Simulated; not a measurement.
C5H8 (`C1C[C@H]2C[C@@H]12`), charge 0, multiplicity 1.

Give a relaxed structure at PBE0-D4/def2-TZVP. (Estimate.)

The calculation gave: 
Z-matrix (Å, degrees):
```
C
C 1 1.523
C 1 1.553 2 89.4
H 1 1.094 2 115.8 3 -120.1
H 1 1.090 2 113.2 3 113.6
C 2 1.492 1 109.9 3 57.4
C 2 1.522 1 90.6 3 -0.0
H 2 1.083 1 125.8 3 -141.4
H 3 1.090 1 111.9 2 114.8
H 3 1.094 1 117.1 2 -118.9
H 6 1.087 2 120.0 1 31.7
H 6 1.084 2 115.4 1 175.3
H 7 1.083 2 128.9 1 -139.4
```
Point group Cs.
This is one stationary point; other conformers may exist.

Wall-clock times of runs on this molecule (13 atoms): PBE0-D4/def2-TZVP relaxation, 18 s; PBE0-D4/def2-TZVP vibrational analysis, 95 s. They ran on 4 threads of Arm Neoverse V1. The hosts were shared, and the program was a development build.
